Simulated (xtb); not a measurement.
# C2H2Cl3N (SMILES [H]/N=C/C(Cl)(Cl)Cl): GFN2-xTB (hess scc accuracy 1)

Aim: vibrational wavenumbers of C2H2Cl3N. 

Program for the calculation: xtb 6.7.1.

8 further runs of the same task are left out: 8 set aside as unsound or not needed.

### Step 1. The molecule

C2H2Cl3N: 8 atoms, total charge 0, spin state singlet. As SMILES, `[H]/N=C/C(Cl)(Cl)Cl`. Geometry: optimised at GFN2-xTB.

Bond lengths: N1–C2 1.248 Å, C2–C3 1.507 Å, C3–Cl4 1.777 Å, C3–Cl5 1.773 Å, C3–Cl6 1.777 Å, N1–H7 1.016 Å, C2–H8 1.096 Å. Angles: N1–C2–C3 119.1°, C2–C3–Cl4 109.7°, C2–C3–Cl5 110.6°, C2–C3–Cl6 109.7°, Cl4–C3–Cl5 108.9°, Cl4–C3–Cl6 109.0°, Cl5–C3–Cl6 108.9°, N1–C2–H8 127.1°, C3–C2–H8 113.8°, C2–N1–H7 116.4°.

### Step 2. Vibrational wavenumbers at GFN2-xTB (hess scc accuracy 1)

xcontrol reads:

```
$hess
   sccacc=1
$end
```

geom.xyz reads:

```xyz
8

N     -0.54418200    -1.33136000     0.63235900
C      0.27634800    -0.60170400     0.03980300
C     -0.07193700     0.84394400    -0.20474200
Cl    -1.55031700     0.94682200    -1.18549900
Cl     1.24388600     1.66649200    -1.06217900
Cl    -0.34830000     1.66415500     1.34719400
H     -0.26778800    -2.29819300     0.77561100
H      1.26230000    -0.89016600    -0.34254700
```

Started as:

```sh
xtb geom.xyz --gfn 2 --hess --input xcontrol --parallel 1 | tee xtb.out
```

The program printed:

```text
* xtb version 6.7.1
[...]
          :  # basis functions                  44          :
[...]
          :  # electrons                        36          :
[...]
          :  Hamiltonian                  GFN2-xTB          :
[...]
          :  net charge                          0          :
          :  unpaired electrons                  0          :
[...]
   *** convergence criteria satisfied after 15 iterations ***
[...]
         ::                     SUMMARY                     ::
         :::::::::::::::::::::::::::::::::::::::::::::::::::::
         :: total energy             -21.823223592975 Eh    ::
         :: gradient norm              0.000091799445 Eh/a0 ::
         :: HOMO-LUMO gap              3.302281018387 eV    ::
         ::.................................................::
         :: SCC energy               -21.934039756422 Eh    ::
         :: -> isotropic ES            0.018922426576 Eh    ::
         :: -> anisotropic ES          0.000389902644 Eh    ::
         :: -> anisotropic XC          0.012671581188 Eh    ::
         :: -> dispersion             -0.007789428366 Eh    ::
         :: repulsion energy           0.110816163448 Eh    ::
         :: add. restraining           0.000000000000 Eh    ::
         :: total charge               0.000000000000 e     ::
         :::::::::::::::::::::::::::::::::::::::::::::::::::::
[...]
        18        2.0000           -0.4233983             -11.5213 (HOMO)
        19                         -0.3020419              -8.2190 (LUMO)
[...]
     #   Z          covCN         q      C6AA      α(0)
     1   7 N        1.779    -0.251    27.349     7.745
     2   6 C        2.928     0.091    25.983     8.359
     3   6 C        3.649     0.224    17.377     5.988
     4  17 Cl       1.236    -0.093   102.079    15.457
     5  17 Cl       1.238    -0.114   102.744    15.508
     6  17 Cl       1.236    -0.093   102.079    15.457
     7   1 H        0.860     0.182     1.201     1.717
     8   1 H        0.924     0.053     2.278     2.360
[...]
     #   Z sym  total        # sym  WBO       # sym  WBO       # sym  WBO
 ---------------------------------------------------------------------------
     1   7 N    3.053 --     2 C    1.998     7 H    0.936
     2   6 C    3.964 --     1 N    1.998     3 C    0.987     8 H    0.934
     3   6 C    3.918 --     2 C    0.987     5 Cl   0.969     4 Cl   0.961
                             6 Cl   0.961
     4  17 Cl   1.099 --     3 C    0.961
     5  17 Cl   1.084 --     3 C    0.969
     6  17 Cl   1.099 --     3 C    0.961
     7   1 H    0.967 --     1 N    0.936
     8   1 H    0.997 --     2 C    0.934
 ---------------------------------------------------------------------------
[...]
molecular dipole:
                 x           y           z       tot (Debye)
 q only:        0.375      -0.815       0.054
   full:        0.574      -0.817      -0.039       2.541
molecular quadrupole (traceless):
[...]
 projected vibrational frequencies (cm⁻¹)
eigval :       -0.00    -0.00    -0.00     0.00     0.00     0.00
eigval :     -101.56   172.11   187.65   233.01   252.33   299.76
eigval :      417.22   537.69   589.88   732.78   819.46   986.84
eigval :      997.46  1163.47  1324.31  1738.94  2869.12  3366.57
 reduced masses (amu)
   1: 21.56   2: 33.91   3: 32.46   4: 30.74   5: 33.71   6: 21.37   7: 12.13   8: 25.81
   9: 25.27  10: 30.13  11: 29.26  12: 26.46  13: 25.58  14: 18.97  15: 14.61  16: 12.78
  17:  7.00  18:  9.81  19:  3.60  20:  3.92  21:  4.00  22: 12.50  23:  1.77  24:  1.88
[...]
         ::                  THERMODYNAMIC                  ::
         :::::::::::::::::::::::::::::::::::::::::::::::::::::
         :: total free energy         -21.816743901458 Eh   ::
         ::.................................................::
         :: total energy              -21.823223593030 Eh   ::
         :: zero point energy           0.038019482800 Eh   ::
         :: G(RRHO) w/o ZPVE           -0.031539791228 Eh   ::
         :: G(RRHO) contrib.            0.006479691572 Eh   ::
         :::::::::::::::::::::::::::::::::::::::::::::::::::::
imag cut-off (cm-1) :    5.00
 found            1  significant imaginary frequency
 writing imag mode distorted coords to xtbhess.xyz
 for further optimization.
[...]
          | TOTAL ENERGY              -21.823223593030 Eh   |
          | TOTAL ENTHALPY            -21.777889914716 Eh   |
          | TOTAL FREE ENERGY         -21.816743901458 Eh   |
          | GRADIENT NORM               0.000091595194 Eh/α |
[...]
```

Standard error:

```text
normal termination of xtb
```

It also wrote vibspectrum:

```text
$vibrational spectrum
#  mode     symmetry     wave number   IR intensity    selection rules
#                         cm**(-1)      (km*mol⁻¹)        IR
     1                      -0.00         0.00000          -
     2                      -0.00         0.00000          -
     3                      -0.00         0.00000          -
     4                       0.00         0.00000          -
     5                       0.00         0.00000          -
     6                       0.00         0.00000          -
     7        a           -101.56        16.44688         YES
     8        a            172.11         1.00364         YES
     9        a            187.65         5.44236         YES
    10        a            233.01         2.66788         YES
    11        a            252.33         0.10330         YES
    12        a            299.76         5.39193         YES
    13        a            417.22        13.54182         YES
    14        a            537.69        11.99534         YES
    15        a            589.88        13.20346         YES
    16        a            732.78        18.66253         YES
    17        a            819.46        50.15241         YES
    18        a            986.84        26.33619         YES
    19        a            997.46        12.82789         YES
    20        a           1163.47        42.62415         YES
    21        a           1324.31        17.11367         YES
    22        a           1738.94        48.79226         YES
    23        a           2869.12        31.17131         YES
    24        a           3366.57         1.57792         YES
$end
```

Run time: 0.61 s. Hardware: 1 thread of Intel Xeon at 2.70GHz, shared host.

### Step 3. Summary of results

At GFN2-xTB (hess scc accuracy 1):

```
                      quantity                  value
                  total energy           -21.82322 Eh
                 dipole moment                 2.54 D
                   HOMO energy              -11.52 eV
                   LUMO energy               -8.22 eV
                 HOMO–LUMO gap                3.30 eV
             dispersion energy          -20.45 kJ/mol
mean polarisability (D4 model)             72.6 bohr³
    lowest harmonic wavenumber  102i cm⁻¹ (imaginary)
   highest harmonic wavenumber              3367 cm⁻¹
```

In words: 1 mode is imaginary (lowest 102i cm⁻¹): a first-order saddle point.
